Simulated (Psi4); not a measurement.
# BN (boron nitride): UCCSD/cc-pVTZ

What is the vertical ionisation energy of BN (boron nitride) at UCCSD/cc-pVTZ? 

The calculation is run with Psi4 1.11.

10 further runs of the same task are left out: 8 that didn't finish, 2 set aside as unsound or not needed.

### Step 1. The molecule

The species is BN (2 atoms), meant as a triplet with charge 0. As SMILES, `B#N`. The coordinates come from a PBE0-D4/def2-TZVP relaxation.

Bond lengths: B1–N2 1.315 Å.

### Step 2. The energy at UCCSD/cc-pVTZ

Input file bn.xyz:

```xyz
2
BN
B      0.000000     0.000000    -0.023520
N      0.000000     0.000000     1.291950
```

Input file bn.py:

```python
import psi4

psi4.set_memory('2200 MB')
psi4.set_num_threads(1)
psi4.set_output_file('output.dat', False)

with open('bn.xyz') as f:
    atoms = ''.join(f.readlines()[2:])
m = psi4.geometry('0 3\n' + atoms + 'symmetry c1')

psi4.set_options({
    'basis': 'cc-pVTZ',
    'reference': 'uhf',
    'puream': True,
    'e_convergence': 1e-09,
    'd_convergence': 1e-08,
    'scf_type': 'pk',
    'num_frozen_docc': 2,
    'maxiter': 100,
})

result, w = psi4.energy("ccsd", return_wfn=True)
print(f'ccsd energy: {result:.10f} Eh')
```

The run is started by

```sh
$ python bn.py
```

output.dat:

```text
Psi4 1.11 release

   => Loading Basis Set <=

    Name: CC-PVTZ
    Role: ORBITAL
    Keyword: BASIS

         ---------------------------------------------------------
                                   SCF
                              UHF Reference
                        1 Threads,   2098 MiB Core
         ---------------------------------------------------------

  ==> Geometry <==

    Molecular point group: c1
    Full point group: C_inf_v

    Geometry (in Angstrom), charge = 0, multiplicity = 3:

       Center              X                  Y                   Z               Mass
    ------------   -----------------  -----------------  -----------------  -----------------
         B            0.000000000000     0.000000000000    -0.736460274019    11.009305360000
         N            0.000000000000     0.000000000000     0.579009725981    14.003074004430

  Running in c1 symmetry.

  Rotational constants: A = ************  B =      1.58054  C =      1.58054 [cm^-1]
  Rotational constants: A = ************  B =  47383.48596  C =  47383.48596 [MHz]
  Nuclear repulsion =   14.079532314267903

  Charge       = 0
  Multiplicity = 3
  Electrons    = 12
  Nalpha       = 7
  Nbeta        = 5

  ==> Algorithm <==

  SCF Algorithm Type is PK.
  DIIS enabled.
  MOM disabled.
  Fractional occupation disabled.
  Guess Type is SAD.
  Energy threshold   = 1.00e-09
  Density threshold  = 1.00e-08
  Integral threshold = 1.00e-12

  ==> Primary Basis <==

  Basis Set: CC-PVTZ
    Blend: CC-PVTZ
    Number of shells: 20
    Number of basis functions: 60
    Number of Cartesian functions: 70
    Spherical Harmonics?: true
    Max angular momentum: 3

  ==> Integral Setup <==

  Using in-core PK algorithm.
   Calculation information:
      Number of atoms:                   2
      Number of AO shells:              20
      Number of primitives:             52
      Number of atomic orbitals:        70
      Number of basis functions:        60

      Integral cutoff                 1.00e-12
      Number of threads:                 1

  Performing in-core PK
  Using 3350730 doubles for integral storage.
  We computed 22155 shell quartets total.
  Whereas there are 22155 unique shell quartets.

  ==> DiskJK: Disk-Based J/K Matrices <==

    J tasked:                  Yes
    K tasked:                  Yes
    wK tasked:                  No
    Memory [MiB]:             1573
    Schwarz Cutoff:          1E-12

  Minimum eigenvalue in the overlap matrix is 2.6629151167E-03.
  Reciprocal condition number of the overlap matrix is 6.5441850070E-04.
    Using symmetric orthogonalization.

  ==> Pre-Iterations <==

  SCF Guess: Superposition of Atomic Densities via on-the-fly atomic UHF (no occupation information).

   -------------------------
    Irrep   Nso     Nmo
   -------------------------
     A         60      60
   -------------------------
    Total      60      60
   -------------------------

  ==> Iterations <==

                        Total Energy        Delta E     RMS |[F,P]|

   @UHF iter SAD:   -77.91081356571509   -7.79108e+01   0.00000e+00
   @UHF iter   1:   -78.94625526237181   -1.03544e+00   5.80526e-03 DIIS/ADIIS
   @UHF iter   2:   -78.98229564726415   -3.60404e-02   4.28128e-03 DIIS/ADIIS
   @UHF iter   3:   -79.01318906878123   -3.08934e-02   4.70009e-04 DIIS/ADIIS
   @UHF iter   4:   -79.01436278607173   -1.17372e-03   1.61973e-04 DIIS/ADIIS
   @UHF iter   5:   -79.01467060659627   -3.07821e-04   1.08133e-04 DIIS/ADIIS
   @UHF iter   6:   -79.01487198696125   -2.01380e-04   8.30107e-05 DIIS
   @UHF iter   7:   -79.01506115479738   -1.89168e-04   6.07032e-05 DIIS
   @UHF iter   8:   -79.01520248992024   -1.41335e-04   3.63200e-05 DIIS
   @UHF iter   9:   -79.01526512265795   -6.26327e-05   7.40328e-06 DIIS
   @UHF iter  10:   -79.01526585179049   -7.29133e-07   3.16378e-06 DIIS
   @UHF iter  11:   -79.01526599640611   -1.44616e-07   1.89243e-06 DIIS
   @UHF iter  12:   -79.01526604901414   -5.26080e-08   8.45224e-07 DIIS
   @UHF iter  13:   -79.01526606006955   -1.10554e-08   2.49780e-07 DIIS
   @UHF iter  14:   -79.01526606056434   -4.94794e-10   5.05804e-08 DIIS
   @UHF iter  15:   -79.01526606059448   -3.01412e-11   2.20156e-08 DIIS
   @UHF iter  16:   -79.01526606059662   -2.13163e-12   2.73654e-09 DIIS
  Energy and wave function converged.

  ==> Post-Iterations <==

   @Spin Contamination Metric:   4.623300278E-02
   @S^2 Expected:                2.000000000E+00
   @S^2 Observed:                2.046233003E+00
   @S   Expected:                1.000000000E+00
   @S   Observed:                1.000000000E+00

    Orbital Energies [Eh]
    ---------------------

    Alpha Occupied:

       1A    -15.598892     2A     -7.702211     3A     -1.137055
       4A     -0.592795     5A     -0.511034     6A     -0.492693
       7A     -0.431128

    Alpha Virtual:

       8A      0.082078     9A      0.112417    10A      0.187138
      11A      0.244507    12A      0.288289    13A      0.294080
      14A      0.501801    15A      0.502879    16A      0.518513
      17A      0.646238    18A      0.647675    19A      0.661688
      20A      0.700366    21A      0.749493    22A      1.057137
      23A      1.103748    24A      1.310711    25A      1.311882
      26A      1.438596    27A      1.475408    28A      1.486193
      29A      1.586752    30A      1.623555    31A      1.881394
      32A      1.881403    33A      1.947284    34A      1.990503
      35A      1.990902    36A      2.058339    37A      2.074306
      38A      2.092183    39A      2.093465    40A      2.387218
      41A      2.541673    42A      2.571925    43A      2.585619
      44A      3.495425    45A      3.552976    46A      3.741151
      47A      4.274869    48A      4.274902    49A      4.533851
      50A      4.533880    51A      4.931743    52A      4.958403
      53A      4.973978    54A      4.975982    55A      4.978996
      56A      5.379206    57A      5.418699    58A      5.554858
      59A      5.644838    60A      9.114124

    Beta Occupied:

       1A    -15.583780     2A     -7.670519     3A     -1.028609
       4A     -0.514765     5A     -0.439285

    Beta Virtual:

       6A      0.001423     7A      0.009558     8A      0.146091
       9A      0.205613    10A      0.206544    11A      0.336312
      12A      0.348073    13A      0.366988    14A      0.544949
      15A      0.544949    16A      0.584083    17A      0.666832
      18A      0.690123    19A      0.690892    20A      0.740358
      21A      0.800638    22A      1.081495    23A      1.152997
      24A      1.357086    25A      1.358050    26A      1.516606
      27A      1.516952    28A      1.519681    29A      1.637015
      30A      1.651881    31A      1.914237    32A      1.914237
      33A      2.002180    34A      2.042197    35A      2.042545
      36A      2.126618    37A      2.126644    38A      2.126720
      39A      2.135394    40A      2.424281    41A      2.586580
      42A      2.590266    43A      2.625630    44A      3.546909
      45A      3.569658    46A      3.767965    47A      4.304294
      48A      4.304296    49A      4.564301    50A      4.564322
      51A      4.983277    52A      4.984940    53A      4.990809
      54A      5.008979    55A      5.009411    56A      5.416342
      57A      5.418914    58A      5.574935    59A      5.664219
      60A      9.138794

    Final Occupation by Irrep:
              A
    DOCC [     5 ]
    SOCC [     2 ]
    NA   [     7 ]
    NB   [     5 ]

  @UHF Final Energy:   -79.01526606059662

   => Energetics <=

    Nuclear Repulsion Energy =             14.0795323142679027
    One-Electron Energy =                -134.4868290063602103
    Two-Electron Energy =                  41.3920306314956790
    Total Energy =                        -79.0152660605966162

  UHF NO Occupations:
  HONO-2 :    5  A 1.9785946
  HONO-1 :    6  A 1.0000000
  HONO-0 :    7  A 1.0000000
  LUNO+0 :    8  A 0.0214054
  LUNO+1 :    9  A 0.0015187
  LUNO+2 :   10  A 0.0004215
  LUNO+3 :   11  A 0.0000007

Computation Completed

Properties will be evaluated at   0.000000,   0.000000,   0.000000 [a0]

Properties computed using the SCF density matrix

 Multipole Moments:

 ------------------------------------------------------------------------------------
     Multipole            Electronic (a.u.)      Nuclear  (a.u.)        Total (a.u.)
 ------------------------------------------------------------------------------------

 L = 1.  Multiply by 2.5417464519 to convert [e a0] to [Debye]
 Dipole X            :         -0.0000000            0.0000000           -0.0000000
 Dipole Y            :          0.0000000            0.0000000            0.0000000
 Dipole Z            :         -1.7637687            0.7006475           -1.0631211
 Magnitude           :                                                    1.0631211

 ------------------------------------------------------------------------------------

	total time  =          3 seconds =       0.05 minutes
 MINTS: Wrapper to libmints.

   Calculation information:
      Number of threads:                 1
      Number of atoms:                   2
      Number of AO shells:              20
      Number of SO shells:              20
      Number of primitives:             52
      Number of atomic orbitals:        70
      Number of basis functions:        60

      Number of irreps:                  1
      Integral cutoff                 1.00e-12
      Number of functions per irrep: [  60 ]

 OEINTS: Overlap, kinetic, potential, dipole, and quadrupole integrals
         stored in file 35.

      Computing two-electron integrals...done
      Computed 335921 non-zero two-electron integrals.
        Stored in file 33.

	Wfn Parameters:
	--------------------
	Wavefunction         = CCSD
	Number of irreps     = 1
	Number of MOs        = 60
	Number of active MOs = 58
	AO-Basis             = NONE
	Semicanonical        = false
	Reference            = UHF
	Print Level          = 1

	IRREP	# MOs	# FZDC	# DOCC	# SOCC	# VIRT	# FZVR
	-----	-----	------	------	------	------	------
	 A	   60	    2	    3	    2	    53	    0
	Transforming integrals...
	IWL integrals will be deleted.
	(OO|OO)...
	Presorting SO-basis two-electron integrals.
	Sorting File: SO Ints (nn|nn) nbuckets = 1
	Constructing frozen core operators
	Starting AA/AB first half-transformation.
	Sorting AA/AB half-transformed integrals.
	Starting BB first half-transformation.
	Sorting BB half-transformed integrals.
	First half integral transformation complete.
	Starting AA second half-transformation.
	Starting AB second half-transformation.
	Starting BB second half-transformation.
	Two-electron integral transformation complete.
	(OO|OV)...
	Starting AA second half-transformation.
	Starting AB second half-transformation.
	Starting BB second half-transformation.
	Two-electron integral transformation complete.
	(OO|VV)...
	Starting AA second half-transformation.
	Starting AB second half-transformation.
	Starting BB second half-transformation.
	Two-electron integral transformation complete.
	(OV|OO)...
	Starting AA/AB first half-transformation.
	Sorting AA/AB half-transformed integrals.
	Starting BB first half-transformation.
	Sorting BB half-transformed integrals.
	First half integral transformation complete.
	Starting AA second half-transformation.
	Starting AB second half-transformation.
	Starting BB second half-transformation.
	Two-electron integral transformation complete.
	(OV|OV)...
	Starting AA second half-transformation.
	Starting AB second half-transformation.
	Starting BB second half-transformation.
	Two-electron integral transformation complete.
	(OV|VV)...
	Starting AA second half-transformation.
	Starting AB second half-transformation.
	Starting BB second half-transformation.
	Two-electron integral transformation complete.
	(VV|OO)...
	Starting AA/AB first half-transformation.
	Sorting AA/AB half-transformed integrals.
	Starting BB first half-transformation.
	Sorting BB half-transformed integrals.
	First half integral transformation complete.
	Starting AA second half-transformation.
	Starting AB second half-transformation.
	Starting BB second half-transformation.
	Two-electron integral transformation complete.
	(VV|OV)...
	Starting AA second half-transformation.
	Starting AB second half-transformation.
	Starting BB second half-transformation.
	Two-electron integral transformation complete.
	(VV|VV)...
	Starting AA second half-transformation.
	Starting AB second half-transformation.
	Starting BB second half-transformation.
	Two-electron integral transformation complete.
	Frozen core energy     =    -74.76271016779263

	Size of irrep 0 of <AB|CD> integrals:      1.899 (MW) /     15.191 (MB)
	Total:                                     1.899 (MW) /     15.191 (MB)

	Size of irrep 0 of <ab|cd> integrals:      2.205 (MW) /     17.642 (MB)
	Total:                                     2.205 (MW) /     17.642 (MB)

	Size of irrep 0 of <Ab|Cd> integrals:      8.497 (MW) /     67.978 (MB)
	Total:                                     8.497 (MW) /     67.978 (MB)

	Size of irrep 0 of <IA|BC> integrals:      0.744 (MW) /      5.955 (MB)
	Total:                                     0.744 (MW) /      5.955 (MB)

	Size of irrep 0 of <ia|bc> integrals:      0.499 (MW) /      3.993 (MB)
	Total:                                     0.499 (MW) /      3.993 (MB)

	Size of irrep 0 of <Ia|Bc> integrals:      0.802 (MW) /      6.413 (MB)
	Total:                                     0.802 (MW) /      6.413 (MB)

	Size of irrep 0 of <iA|bC> integrals:      0.463 (MW) /      3.708 (MB)
	Total:                                     0.463 (MW) /      3.708 (MB)

	Size of irrep 0 of tIjAb amplitudes:       0.044 (MW) /      0.350 (MB)
	Total:                                     0.044 (MW) /      0.350 (MB)

	Nuclear Rep. energy          =     14.07953231426790
	SCF energy                   =    -79.01526606059662
	One-electron energy          =    -31.51681133159433
	Two-electron (AA) energy     =      4.03097775018414
	Two-electron (BB) energy     =      1.44288656234594
	Two-electron (AB) energy     =      7.71085881199245
	Two-electron energy          =     13.18472312452253
	Reference energy             =    -79.01526606059653

	total time  =          9 seconds =       0.15 minutes
            **************************
            *                        *
            *        CCENERGY        *
            *                        *
            **************************

    Nuclear Rep. energy (wfn)     =   14.079532314267903
    SCF energy          (wfn)     =  -79.015266060596616
    Reference energy    (file100) =  -79.015266060596531

    Input parameters:
    -----------------
    Wave function   =     CCSD
    Reference wfn   =     UHF
    Brueckner       =     No
    Memory (Mbytes) =     2200.0
    Maxiter         =    100
    R_Convergence   =     1.0e-07
    E_Convergence   =     1.0e-09
    Restart         =     Yes
    DIIS            =     Yes
    AO Basis        =     NONE
    ABCD            =     NEW
    Cache Level     =     2
    Cache Type      =     LRU
    Print Level     =     1
    Num. of threads =     1
    # Amps to Print =     10
    Print MP2 Amps? =     No
    Analyze T2 Amps =     No
    Print Pair Ener =     No
    Local CC        =     No
    SCS-MP2         =     False
    SCSN-MP2        =     False
    SCS-CCSD        =     False

MP2 correlation energy -0.2194844812027525
                Solving CC Amplitude Equations
                ------------------------------
  Iter             Energy              RMS        T1Diag      D1Diag    New D1Diag    D2Diag
  ----     ---------------------    ---------   ----------  ----------  ----------   --------
     0        -0.219484481202752    0.000e+00    0.000000    0.000000    0.000000    0.000000
     1        -0.225725821605746    7.983e-02    0.023840    0.000000    0.000000    0.000000
     2        -0.234149476070053    3.402e-02    0.030489    0.000000    0.000000    0.000000
     3        -0.237811599223205    2.722e-02    0.043553    0.000000    0.000000    0.000000
     4        -0.238115230647113    1.309e-02    0.052093    0.000000    0.000000    0.000000
     5        -0.238448753167648    7.548e-03    0.057356    0.000000    0.000000    0.000000
     6        -0.238648468938968    3.060e-03    0.059107    0.000000    0.000000    0.000000
     7        -0.238674880692785    1.442e-03    0.059690    0.000000    0.000000    0.000000
     8        -0.238693550857427    6.729e-04    0.059915    0.000000    0.000000    0.000000
     9        -0.238686996618926    3.116e-04    0.060021    0.000000    0.000000    0.000000
    10        -0.238690373267973    1.346e-04    0.060045    0.000000    0.000000    0.000000
    11        -0.238690533800417    6.240e-05    0.060076    0.000000    0.000000    0.000000
    12        -0.238691414139214    2.869e-05    0.060068    0.000000    0.000000    0.000000
    13        -0.238691293239610    1.237e-05    0.060074    0.000000    0.000000    0.000000
    14        -0.238690971954911    4.563e-06    0.060073    0.000000    0.000000    0.000000
    15        -0.238691057416779    2.355e-06    0.060074    0.000000    0.000000    0.000000
    16        -0.238691126947972    1.202e-06    0.060074    0.000000    0.000000    0.000000
    17        -0.238691150518162    5.382e-07    0.060074    0.000000    0.000000    0.000000
    18        -0.238691151346005    2.579e-07    0.060074    0.000000    0.000000    0.000000
    19        -0.238691139148337    1.083e-07    0.060074    0.000000    0.000000    0.000000
    20        -0.238691136118884    3.968e-08    0.060074    0.000000    0.000000    0.000000
    21        -0.238691135910180    1.438e-08    0.060074    0.000000    0.000000    0.000000
    22        -0.238691136130930    7.740e-09    0.060074    0.000000    0.000000    0.000000

    Iterations converged.

    Largest TIA Amplitudes:
              4   1        -0.0462616848
              2   0         0.0338586331
              4  13        -0.0307353123
              2   4         0.0177860697
              3   2         0.0104409372
              1   8        -0.0098240045
              3   3        -0.0081380925
              2  12        -0.0077942111
              4  22         0.0073415155
              3   8        -0.0073204487

    Largest Tia Amplitudes:
              1   0        -0.1168546135
              2   2         0.0680409266
              2   6         0.0542533881
              1   5         0.0405910359
              0  19         0.0081900174
              2  23         0.0077877602
              1  11        -0.0069489938
              2  22         0.0068072284
              2  35         0.0055088658
              1  21        -0.0047118654

    Largest TIJAB Amplitudes:
      4   2   1   0        -0.0440807944
      4   3   8   1         0.0255551297
      3   2   8   0        -0.0212991252
      4   2  13   0        -0.0205265068
      4   2  12   1         0.0196312814
      4   2   5   0        -0.0176875034
      4   2   4   1         0.0167912852
      4   2  13  12        -0.0162236551
      4   2   5   4        -0.0157919893
      4   2  17  16         0.0139499772

    Largest Tijab Amplitudes:
      2   1   2   0         0.0195447673
      2   1  16   2        -0.0132238899
      2   1  14   0         0.0118469313
      2   1  16   6        -0.0111266269
      2   1  16  14        -0.0106178921
      2   1   5   2         0.0103027714
      2   1  11   6        -0.0097916676
      2   1  14  10        -0.0093230417
      2   0  18   1         0.0090541420
      1   0   7   1        -0.0089384401

    Largest TIjAb Amplitudes:
      4   2   1   2        -0.0754529929
      4   2   1   6        -0.0468618411
      4   1   1   0         0.0463419119
      2   2   0   2        -0.0449267123
      2   1   0   0         0.0418141458
      4   2   1  14        -0.0391821136
      3   1   0   1         0.0384698310
      4   2  13   2        -0.0375614605
      1   2   1   0        -0.0371029955
      3   2   1   0        -0.0348914157

    SCF energy       (wfn)                    =  -79.015266060596616
    Reference energy (file100)                =  -79.015266060596531

    Opposite-spin MP2 correlation energy      =   -0.162435272112173
    Same-spin MP2 correlation energy          =   -0.057049209090579
    Singles MP2 correlation energy            =   -0.000000000000000
    MP2 correlation energy                    =   -0.219484481202752
      * MP2 total energy                      =  -79.234750541799286

    Opposite-spin CCSD correlation energy     =   -0.185716442451921
    Same-spin CCSD correlation energy         =   -0.052974693679009
    Singles CCSD correlation energy           =    0.000000000000000
    CCSD correlation energy                   =   -0.238691136130930
      * CCSD total energy                     =  -79.253957196727455
```

On the terminal:

```text
ccsd energy: -79.2539571967 Eh
```

It took 93 s on 1 thread of Intel Xeon at 2.50GHz (Skylake/Cascade Lake), shared host; peak memory 0.38 GiB.

(Part 1 of 2 ends here.)
